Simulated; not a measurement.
Input file:

```yaml
crystal:
  periodic: [false, false, false]
  atoms:
    - {symbol: C, position_ang: [0.000000, 0.000000, 0.008994]}
    - {symbol: C, position_ang: [0.000000, 0.000000, -1.084006]}
    - {symbol: H, position_ang: [0.000000, 0.000000, 1.075011]}
basis:
  gaussian: {orbitals: 6-31G}
magnetization: {spin_polarized: false, initial_magnetization: 1}
correlation: {method: fci, electrons: outside_noble_gas}
```

```sh
$ dft run in.yaml --threads 1 --pin off --events-out ev --progress --plain --max-ram 2393MiB
```

Log:

```
443 factors; integrals over basis functions are off by at most 3.9e-8 eV
mean field evaluation 1: about -2068.8502 eV, gradient 1.5e1 eV
mean field evaluation 2: about -2068.8649 eV, gradient 1.5e1 eV
mean field evaluation 4: about -2070.2036 eV, gradient 2.3e0 eV
mean field evaluation 8: about -2070.2246 eV, gradient 4.8e-3 eV
mean field evaluation 16: about -2068.7309 eV, gradient 2.1e-4 eV
mean field -2070.22461654 eV, -76.0793514091 hartree, gradient 3.5e-6 eV, S^2 0.750000; 4 other end points of the search recorded, 0 dependent functions left out
mean field evaluation 32: about -2070.4891 eV, gradient 2.4e-1 eV
determinant -2070.22461654 eV, -76.0793514091 hartree, with singles and doubles -2074.84812162 eV, -76.2492620869 hartree
determinant -2068.73086275 eV, -76.0244569698 hartree, with singles and doubles -2072.61612005 eV, -76.1672375423 hartree
2 core orbitals not correlated: weight in the atoms' cores, before any rotation towards them, 1.000 or more for the frozen orbitals, at most 0.000 for the correlated occupied ones
reference -2070.22461654 eV, -76.0793514091 hartree; 5, 4 occupied and 13, 14 virtual orbitals, 443 factors
state -2074.99819836 eV, -76.2547773054 hartree
Total energy: -2074.99819836 eV, -76.2547773054 hartree
```

Natural occupations: 1.9804 1.9707 1.9232 1.9232 0.9985 0.0679 0.0679 0.0245 0.0106 0.0076 0.0076 0.0064 0.0042 0.0025 0.0021 0.0021 0.0005 0.0003.

Ran on 1 thread of Arm Neoverse V1, shared host: 72 s wall, 0.76 GiB peak host memory.
